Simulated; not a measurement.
We consider 1T (CdI2-type) HfSe2, described by PBE+SOC (plane waves, PAW).

Run with plane-wave cutoff 520 eV, 12×12×6 k mesh (along the axes of the cell as run), Fermi–Dirac smearing 0.01 eV, PAW data made under PBE.

Response to compression and expansion:

Shape and atoms are relaxed at each volume.

```tsv
V (Å³/atom)	P (GPa)	direct gap at Γ (eV)	smallest gap on the k mesh (eV)	c (Å)
27.671	0.18	1.219	0.341	6.760
28.247	0.08	1.226	0.361	6.891
28.824	0.00	1.233	0.379	7.023
29.400	-0.03	1.238	0.395	7.158
29.977	-0.06	1.241	0.403	7.298
```

The fundamental gap (0.38 eV at the equilibrium volume, with added k points) lies elsewhere than Γ–Γ.

Note: for a layered or molecular solid the relaxed cell lies over 5 % above the published volume, where the minimum can be shallow; the cell comes from a level without a dispersion term, which matters for the spacing of layers, chains or molecules; the bulk modulus comes from volumes at which shape and atoms were relaxed.
